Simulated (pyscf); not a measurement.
## Four-centre exchange: PH₃ (SMILES P) + BH₃ (SMILES B) → PH₃ (SMILES P) + BH₃ (SMILES B)

Gas phase, singlet surface, charge 0. Bonds broken: P1–H6, H2–B5. Bonds formed: P1–H2, B5–H6. Structures and frequencies: ωB97X-D3(BJ)/def2-SVP in PySCF. Correlated levels are frozen-core, on RHF or UHF. ΔMP2 is the change of the MP2 total energy from the triple- to the quadruple-zeta basis.

Transition state (Å):

```xyz
8

P      0.2304     0.9327     0.6031
H      0.5800    -0.7441     0.0389
H      0.6513     1.1219    -0.7466
H     -0.9642     1.6808     0.3846
B     -0.5336    -1.0662     0.4994
H     -1.0654    -0.1749     1.1911
H     -1.2718    -1.3614    -0.4089
H     -0.1844    -1.8259     1.3734
```

One imaginary mode, 592i cm⁻¹; descent along it reached the two sides named.

| bond | change | reactant side (Å) | saddle | product side |
|---|---|---|---|---|
| P1–H6 | breaks | 1.471 | 1.803 | 2.7 |
| H2–B5 | breaks | 1.209 | 1.247 | 1.582 |
| P1–H2 | forms | 2.8 | 1.803 | 1.472 |
| B5–H6 | forms | 1.574 | 1.247 | 1.210 |

Electronic energies relative to the separated reactants (kcal/mol):

| level | barrier | reaction energy | reverse barrier |
|---|---|---|---|
| ωB97X-D3(BJ)/def2-TZVP | 11.3 | 0.0 | 11.3 |
| PBE/def2-TZVP | 2.5 | 0.0 | 2.5 |
| r²SCAN/def2-TZVP | 6.0 | 0.0 | 6.0 |
| B3LYP-D3(BJ)/def2-TZVP | 12.2 | 0.0 | 12.2 |
| PBE0-D3(BJ)/def2-TZVP | 5.2 | 0.0 | 5.2 |
| M06-2X/def2-TZVP | 11.7 | 0.0 | 11.7 |
| ωB97M-D3(BJ)/def2-TZVP | 11.3 | 0.0 | 11.3 |
| HF/def2-TZVP | 36.7 | 0.0 | 36.7 |
| MP2/def2-QZVPP | 12.8 | 0.0 | 12.8 |
| CCSD/def2-TZVPP | 17.8 | 0.0 | 17.8 |
| CCSD(T)/def2-TZVPP | 14.7 | 0.0 | 14.7 |
| CCSD(T)/def2-TZVPP + ΔMP2(QZVPP) | 14.0 | 0.0 | 14.0 |

With CCSD(T)/def2-TZVPP + ΔMP2(QZVPP) energies and thermal terms (ideal gas, 1 atm, RRHO with modes under 100 cm⁻¹ raised to 100, one conformer, R ln 2 for rigid chiral ones), in kcal/mol:

```
T (K)   ΔH‡   ΔG‡   ΔH   ΔG
-----  ----  ----  ---  ---
298    15.9  25.3  0.0  0.0
600    15.7  35.1  0.0  0.0
900    16.0  44.7  0.0  0.0
1200   16.5  54.2  0.0  0.0
```

At the saddle there is also a short B–P contact that neither side keeps. One saddle was located; it need not be the lowest between these sides. The CCSD(T) − MP2 part came from the unnamed code, without density fitting, on the same reference.
